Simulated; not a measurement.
A nudged elastic band was laid between two geometries of C₃H₆FN (11 atoms, charge 0, multiplicity 1).

All numbers below come from an electronic-structure code, RKS B3LYP-D4/6-31G.

```
movable images  : 5
climbing image  : yes
spring          : 5.0 eV/Å²
optimiser       : quadratic models (default)
start path      : through a guess of the saddle point
force threshold : 0.05 eV/Å
iteration limit : 60
end points      : relaxed
```

Initial state:

```xyz
11
Properties=species:S:1:pos:R:3
C -0.460 0.667 1.182
C -0.323 0.514 -0.345
C 0.532 -0.648 -0.729
N 0.210 -1.633 -1.444
F 1.835 -0.537 -0.159
H -1.070 1.544 1.420
H 0.522 0.791 1.648
H -0.941 -0.212 1.623
H -1.298 0.370 -0.817
H 0.122 1.425 -0.765
H 0.936 -2.339 -1.594
```

Final state:

```xyz
11
Properties=species:S:1:pos:R:3
C -0.555 0.769 1.158
C 0.534 0.713 0.122
C 0.665 -0.277 -0.768
N -0.157 -1.350 -1.026
F 1.776 -0.290 -1.627
H -1.377 1.444 0.872
H -0.165 1.133 2.116
H -0.990 -0.222 1.340
H -1.132 -1.325 -0.787
H 1.247 1.527 0.067
H 0.220 -2.181 -1.446
```

(1) What changes between the two ends?

(2) What energy profile does the band end with?

(3) What is the geometry of the highest image?

Answers

(1) Bonds broken: C2–H9. Bonds formed: N4–H9.

(2) It converged. The highest image is number 3 of 0 to 6, 3.34 eV above the first end and 3.03 eV above the last; the last end lies 0.31 eV above the first. Neighbouring images differ by up to 2.6 eV, so the band resolves the path poorly. A vibrational analysis at the climbing image gives one clearly imaginary mode, 2061i cm⁻¹: a first-order saddle point. The orbitals stay closed-shell, which can raise the energy where a bond breaks towards radicals; this wasn't checked here. Limits of this set-up: no polarisation functions.

```json
{"image": "0", "path coordinate (Å)": "0.00", "energy (eV)": "0.00", "C2–H9 (Å)": "1.09", "N4–H9 (Å)": "2.58"}
{"image": "1", "path coordinate (Å)": "0.74", "energy (eV)": "0.04", "C2–H9 (Å)": "1.09", "N4–H9 (Å)": "2.56"}
{"image": "2", "path coordinate (Å)": "1.47", "energy (eV)": "0.75", "C2–H9 (Å)": "1.12", "N4–H9 (Å)": "2.00"}
{"image": "3", "path coordinate (Å)": "2.21", "energy (eV)": "3.34", "C2–H9 (Å)": "1.60", "N4–H9 (Å)": "1.29"}
{"image": "4", "path coordinate (Å)": "2.94", "energy (eV)": "1.33", "C2–H9 (Å)": "2.31", "N4–H9 (Å)": "1.01"}
{"image": "5", "path coordinate (Å)": "3.68", "energy (eV)": "0.46", "C2–H9 (Å)": "2.71", "N4–H9 (Å)": "1.00"}
{"image": "6", "path coordinate (Å)": "4.41", "energy (eV)": "0.31", "C2–H9 (Å)": "2.79", "N4–H9 (Å)": "1.00"}
```

(3) 
```xyz
11
Properties=species:S:1:pos:R:3
C -0.515 0.635 1.194
C -0.010 0.711 -0.254
C 0.761 -0.383 -0.763
N -0.028 -1.356 -1.176
F 2.127 -0.459 -0.951
H -1.379 1.297 1.320
H 0.247 0.946 1.924
H -0.834 -0.380 1.459
H -0.900 -0.442 -0.913
H 0.331 1.707 -0.539
H 0.267 -2.333 -1.280
```

Run time: 2.8 min on 1 thread of Arm Neoverse V2, with other jobs on the host, peak memory 0.13 GiB.
